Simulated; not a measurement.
Basis-set extrapolation for `NC(O)=S` (PBE0-D4/def2-TZVP geometry, frozen core). Multiplicity 1, RHF reference.

|  | def2-TZVPP | def2-QZVPP |
| --- | --- | --- |
| HF | -566.558035 | -566.577005 |
| MP2 correlation | -0.772891 | -0.833629 |
| CCSD(T) correlation | -0.830157 | not run |

Energies in hartree. Use E(X) = E(∞) + A·exp(−7.88·√X) for Hartree–Fock and E(X) = E(∞) + B·X^(−2.97) for correlation, with X = 3 and 4, and add CCSD(T) minus MP2 of the smaller set to the MP2 limit.

Question: What is the CCSD(T) energy at the basis-set limit?

Answer: HF limit: -566.577005 + (-0.018970) × 0.13774 = -566.57962. MP2 limit: -0.833629 + (-0.060738) × 0.74074 = -0.87862. Higher-order term: -0.830157 − (-0.772891) = -0.05727. Total: -567.51551 hartree, 3.46 eV below CCSD(T)/def2-TZVPP.

Wall-clock times of runs on this molecule (7 atoms): PBE0-D4/def2-TZVPP single point, 2.6 s; PBE0-D4/def2-TZVP vibrational analysis, 78 s. They ran on 2 threads of Arm Neoverse V1. The hosts were shared, so the times are rough. The program was a development build.
